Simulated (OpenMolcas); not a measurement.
**One shape, several levels: SiH (SMILES [SiH])**

Aim: a comparison of 6 runs (UHF/6-311G, UB3LYP/6-311G, UM06-2X/6-311G, UPBE/6-311G, USVWN5/6-311G, ROMP2/6-311G) of SiH. 

The results are computed with OpenMolcas 26.06.

1 further run of the same task is left out (set aside as unsound or not needed).

### Step 1. The system as given

The species is SiH (2 atoms), meant as a doublet with charge 0. As SMILES, `[SiH]`. The Si1–H2 distance was set to 1.915 Å, away from the relaxed value.

Bond lengths: Si1–H2 1.915 Å.

### Step 2. The energy at UHF/6-311G (run 1)

Input file test.inp:

```
* HSi Hartree-Fock

&gateway
  baslib
  $CurrDir
  coord
  2
  angstrom
  Si       0.000000       0.000000      -0.390460
  H        0.000000       0.000000       1.524140
  basis
  6-311G
  group
  NoSym

&seward

&scf
  uhf
  spin
  2
  thresholds
  1e-10 1e-07 1e-07 1e-05
  prorbitals
  1 1
```

The basis set 6-311G is read from a file made from the Basis Set Exchange's data (not shown).

On the command line:

```bash
export MOLCAS_MEM=1860
pymolcas test.inp > test.log
```

Output:

```text
--- Start Module: gateway ---
[...]
--- Stop Module: gateway /rc=_RC_ALL_IS_WELL_ ---
--- Start Module: seward ---
[...]
      Basis functions           24
--- Stop Module: seward /rc=_RC_ALL_IS_WELL_ ---
--- Start Module: scf ---
[...]
       Convergence after  14 Iterations
[...]
::    Total SCF energy                               -289.3907209806
[...]
      Total spin, S                                     0.5159463275
[...]
      Total electronic charge=   15.000000
      Total            charge=   -0.000000
[...]
      Dipole Moment (debye):
      Origin of the operator (angstrom)=    0.0000    0.0000   -0.3239
                   X=  9.2005E-17               Y=  9.4242E-16               Z= -8.9842E-01           Total=  8.9842E-01
      Quadrupole Moment (debye*angstrom):
[...]
--- Stop Module: scf /rc=_RC_ALL_IS_WELL_ ---
[...]
```

Run time: 1.7 s. Hardware: 1 thread of Arm Neoverse V2, shared host; peak memory 0.37 GiB.

### Step 3. A single-point energy at UB3LYP/6-311G (run 2)

Input file test.input:

```
* HSi Kohn-Sham DFT
&GATEWAY
BasLib=$CurrDir
Coord
2
angstrom
Si       0.000000       0.000000      -0.390460
H        0.000000       0.000000       1.524140
Basis=6-311G
Group=NoSym
&SEWARD
GridInput
Grid=UltraFine
End of Grid
&SCF
UHF
Spin=2
KSDFT=B3LYP
Thresholds=1e-10 1e-07 1e-07 1e-05
PrOrbitals=1 1
```

The basis set 6-311G is read from a file made from the Basis Set Exchange's data (not shown).

On the command line:

```bash
export MOLCAS_MEM=1860
pymolcas test.input > test.log
```

Output:

```text
--- Start Module: gateway ---
[...]
--- Stop Module: gateway /rc=_RC_ALL_IS_WELL_ ---
--- Start Module: seward ---
[...]
      Basis functions           24
--- Stop Module: seward /rc=_RC_ALL_IS_WELL_ ---
--- Start Module: scf ---
[...]
       Convergence after  12 Iterations
[...]
::    Total KS-DFT energy                            -289.9839795838
[...]
      Total spin, S                                     0.5009578876
[...]
      Total electronic charge=   15.000000
      Total            charge=   -0.000000
[...]
      Dipole Moment (debye):
      Origin of the operator (angstrom)=    0.0000    0.0000   -0.3239
                   X=  6.0894E-16               Y=  1.1234E-15               Z= -8.7471E-01           Total=  8.7471E-01
      Quadrupole Moment (debye*angstrom):
[...]
--- Stop Module: scf /rc=_RC_ALL_IS_WELL_ ---
[...]
```

Run time: 3.9 s. Hardware: 1 thread of Arm Neoverse V2, shared host; peak memory 0.37 GiB.

Runs 3 to 4 aren't shown in full; the table further down has their settings and results.

### Step 4. A single-point energy at USVWN5/6-311G (run 5)

Input file test.input:

```
&GATEWAY
  BasLib
  $CurrDir
  Coord
  2
  angstrom
  Si       0.000000       0.000000      -0.390460
  H        0.000000       0.000000       1.524140
  Basis
  6-311G
  Group
  NoSym

&SEWARD
  GridInput
  Grid=UltraFine
  End of Grid

&SCF
  UHF
  Spin
  2
  KSDFT
  SVWN5
  Thresholds
  1e-10 1e-07 1e-07 1e-05
  PrOrbitals
  1 1
```

The basis set 6-311G is read from a file made from the Basis Set Exchange's data (not shown).

On the command line:

```bash
export MOLCAS_MEM=1860
pymolcas test.input > test.log
```

Output:

```text
--- Start Module: gateway ---
[...]
--- Stop Module: gateway /rc=_RC_ALL_IS_WELL_ ---
--- Start Module: seward ---
[...]
      Basis functions           24
--- Stop Module: seward /rc=_RC_ALL_IS_WELL_ ---
--- Start Module: scf ---
[...]
       Convergence after  14 Iterations
[...]
::    Total KS-DFT energy                            -288.7907635225
[...]
      Total spin, S                                     0.5009037294
[...]
      Total electronic charge=   15.000000
      Total            charge=   -0.000000
[...]
      Dipole Moment (debye):
      Origin of the operator (angstrom)=    0.0000    0.0000   -0.3239
                   X=  1.6707E-15               Y= -1.8648E-15               Z= -6.3178E-01           Total=  6.3178E-01
      Quadrupole Moment (debye*angstrom):
[...]
--- Stop Module: scf /rc=_RC_ALL_IS_WELL_ ---
[...]
```

It took 3.3 s on 1 thread of Arm Neoverse V2, shared host; peak memory 0.37 GiB.

### Step 5. A single-point energy at ROMP2/6-311G (run 6)

Input file test.input:

```
* HSi ROMP2
&gateway
baslib=$CurrDir
coord
2
angstrom
Si       0.000000       0.000000      -0.390460
H        0.000000       0.000000       1.524140
basis=6-311G
group=NoSym
&seward
&scf
uhf
spin=2
thresholds=1e-10 1e-07 1e-07 1e-05
prorbitals=1 1
&rasscf
fileorb=$Project.UnaOrb
spin=2
nactel=1 0 0
inactive=7
ras2=1
outorbitals=Canonical
orblisting=Nothing
&caspt2
ipea=0.0
frozen=5
```

The basis set 6-311G is read from a file made from the Basis Set Exchange's data (not shown).

On the command line:

```bash
export MOLCAS_MEM=1860
pymolcas test.input > test.log
```

Output:

```text
--- Start Module: gateway ---
[...]
--- Stop Module: gateway /rc=_RC_ALL_IS_WELL_ ---
[...]
      Basis functions           24
[...]
       Convergence after  14 Iterations
[...]
::    Total SCF energy                               -289.3907209806
[...]
      Total spin, S                                     0.5159463275
[...]
--- Start Module: rasscf ---
[...]
      Number of active orbitals                  1
[...]
      Spin quantum number                      0.5
[...]
      Active orbitals                            1
[...]
      Number of CSFs                             1
[...]
      Number of root(s) required                 1
[...]
      Convergence after  7 iterations
[...]
      printout of CI-coefficients larger than  0.05 for root  1
      energy=    -289.389553
      conf/sym  1     Coeff  Weight
             1  u   1.00000 1.00000
      Natural orbitals and occupation numbers for root  1
      sym 1:   1.000000
      ************************************************************************************************************************
      *                                                    Final results                                                     *
[...]
::    RASSCF root number  1 Total energy:   -289.38955260
[...]
      Total electronic charge=   15.000000
      Total            charge=   -0.000000
[...]
      Dipole Moment (debye):
      Origin of the operator (angstrom)=    0.0000    0.0000   -0.3239
                   X=  8.9592E-08               Y= -1.3641E-07               Z= -9.8868E-01           Total=  9.8868E-01
      Quadrupole Moment (debye*angstrom):
[...]
--- Stop Module: rasscf /rc=_RC_ALL_IS_WELL_ ---
--- Start Module: caspt2 ---
[...]
 ###    WARNING: User changed nr of frozen orbitals.                         ###
 ###############################################################################
[...]
      E2 (Variational):          -0.0376744988
      Total energy:            -289.4272270940
[...]
      Reference weight:           0.97311
[...]
::    CASPT2 Root  1     Total energy:   -289.42722709
[...]
--- Stop Module: caspt2 /rc=_RC_ALL_IS_WELL_ ---
[...]
```

Run time: 2.3 s. Hardware: 1 thread of Arm Neoverse V2, shared host; peak memory 0.37 GiB.

### Step 6. Overview of the runs

```csv
run,level,integration grid,frozen core orbitals,energy (Eh),dipole moment (D),HOMO energy (eV),LUMO energy (eV),wall time
1,UHF/6-311G,–,–,-289.390721,0.90,-8.27,-0.44,1.7 s
2,UB3LYP/6-311G,UltraFine,–,-289.983980,0.87,-5.41,-3.70,3.9 s
3,UM06-2X/6-311G,UltraFine,–,-289.931708,0.90,-6.39,-2.60,11 s
4,UPBE/6-311G,UltraFine,–,-289.810876,0.71,-4.65,-4.47,3.9 s
5,USVWN5/6-311G,UltraFine,–,-288.790764,0.63,-4.65,-4.59,3.3 s
6,ROMP2/6-311G,–,5,-289.427227,–,–,–,2.3 s
```

### Step 7. Summary of results

```
           quantity          value
run 6: total energy  -289.42723 Eh
```

In words: Over runs 1, 2, 3, 4, 5 the dipole moment (its size) runs from 0.63 D (USVWN5/6-311G) to 0.90 D (UM06-2X/6-311G). Totals of different functionals can't be ranked against each other. All runs together took 26 s, the longest 11 s.
